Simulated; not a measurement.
# Structure relaxation of ZrPb

Theory: DFT PBE, scalar-relativistic, plane waves, PAW. Cutoff 420 eV, Γ-centred k mesh, Gaussian smearing, no spin polarisation in the final step.

The start puts ZrPb on the CuAu (L1_0) structure type (P4/mmm, No. 123), with Zr in place of Cu, Pb in place of Au, at a guessed volume.

```
CELL_PARAMETERS angstrom
3.45201 0.00000 0.00000
0.00000 3.45201 0.00000
0.00000 0.00000 4.52460
ATOMIC_POSITIONS crystal
Zr 0.50000 0.50000 0.50000
Pb 0.00000 0.00000 0.00000
```

Cell and atoms relax at zero pressure; the relaxation can't lower the symmetry of the start. After a coarse first stage the cell is made exact in the group found at 0.06 Å.

Formation energies are uncorrected and refer to the elements' standard structures at the same level.

(1) Which crystal results?

(2) What are its volume, energy, density and gap?

## Answers

(1) It keeps P4/mmm (No. 123). The result has the CuAu (L1_0) structure. Conventional cell: a = 3.340 Å, c = 4.312 Å. Around Zr lie 8 Pb at 3.20 Å and 4 Zr at 3.34 Å; around Pb lie 8 Zr at 3.20 Å and 4 Pb at 3.34 Å.

```xyz
2
Lattice="3.3398 0.0000 0.0000 0.0000 3.3398 0.0000 0.0000 0.0000 4.3124" Properties=species:S:1:pos:R:3 pbc="T T T"
Zr    1.6699    1.6699    2.1562
Pb    0.0000    0.0000    0.0000
```

(2) The volume per atom is 24.05 Å³, the density is 10.30 g/cm³ and the energy over the elements is -0.10 eV/atom. The gap on the 16×16×14 mesh is 0 eV (a metal).

The final run used a 16×16×14 mesh on its 2-atom cell and 0.10 eV smearing. The k mesh leaves about 4 meV/atom of noise in metals. Spin–orbit coupling is left out. Symmetry constrained the relaxation, so the result can be a saddle point.

Cost: 3 runs of about 1.6 core-minutes in all, on Arm Neoverse V1 (shared hosts).